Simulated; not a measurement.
hcp Mg, treated with PBE (PAW).

Settings: plane-wave cutoff 520 eV, 16×16×10 k mesh (along the axes of the cell as run), Fermi–Dirac smearing 0.1 eV, perturbation theory, force constants from a 4×4×2 q mesh, scalar-relativistic PAW data made under PBE.

Quasi-harmonic results against temperature at zero pressure (zero-point motion included, B isothermal):

```
T (K)   a (Å)   c (Å)  α along a (10⁻⁶/K)  α along c (10⁻⁶/K)  B (GPa)  C_P (J/K per mol of atoms)
-----  ------  ------  ------------------  ------------------  -------  --------------------------
0      3.2061  5.2084                0.00                0.00     35.1                        0.00
100    3.2083  5.2121               16.45               17.96     34.6                       16.14
200    3.2150  5.2242               23.81               26.63     33.5                       22.85
300    3.2231  5.2390               26.62               29.72     32.2                       24.91
400    3.2321  5.2552               28.61               31.75     30.9                       26.04
500    3.2416  5.2724               30.49               33.55     29.6                       26.91
800    3.2745  5.3303               37.26               39.68     25.2                       29.53
```

The crystal is taken as a harmonic solid at every temperature: melting, phase changes and anharmonicity beyond the change of volume are not seen.
